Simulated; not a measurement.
Ideal-gas functions of H$_{4}$NOSi (`[NH][SiH2]O`) radical at 400 K and 1 bar, from a frequency run at PBE0-D4/def2-TZVP.

Molar mass 62.12 g/mol, point group C1 (symmetry number 1), electronic degeneracy 2, moments of inertia 21.761, 68.222, 83.281 u Å². Harmonic wavenumbers (cm⁻¹, unscaled): 176, 282, 337, 505, 712, 735, 768, 833, 915, 927, 973, 2175, 2230, 3497, 3920.

Use S(trans) = R[1.5 ln M + 2.5 ln T − 1.1517]; rotational temperatures θ = 24.2544 K / I; S(rot) = R[ln(√π/σ · √(T³/θAθBθC)) + 1.5]; for each mode x = 1.438777 ν̃/T, S = R[x/(eˣ − 1) − ln(1 − e⁻ˣ)] and H = RT x/(eˣ − 1); 1 cm⁻¹ = 0.0119627 kJ/mol; R = 8.31446 J/(mol·K).

By hand: the entropy, in J/(mol·K).

Translation 166.5. Rotation: θ = 1.1146, 0.3555, 0.2912 K, giving 100.9. Vibration, mode by mode: 12.25, 8.54, 7.21, 4.41, 2.45, 2.30, 2.09, 1.74, 1.37, 1.33, 1.16, 0.03, 0.02, 0.00, 0.00, in all 44.9. Electronic 5.8. Sum 318.1 J/(mol·K).

By hand: H − E and G − E in kJ/mol, counted from the electronic energy.

Zero-point energy ½ × 18985 × 0.0119627 = 113.6; thermal vibration 10.9; translation, rotation and pV give 4 RT = 13.3. H − E = 137.8 kJ/mol, and G − E = 137.8 − 400 × 318.1/1000 = 10.6 kJ/mol.

Vibration gives 14 % of the entropy. The sum counts one conformer and one mirror image; others add a mixing term.

Wall times of runs on this molecule (7 atoms): PBE0-D4/def2-TZVP relaxation, 23 s; PBE0-D4/def2-TZVP vibrational analysis, 76 s. They ran on 2 threads (processor not recorded). The program was a development build.
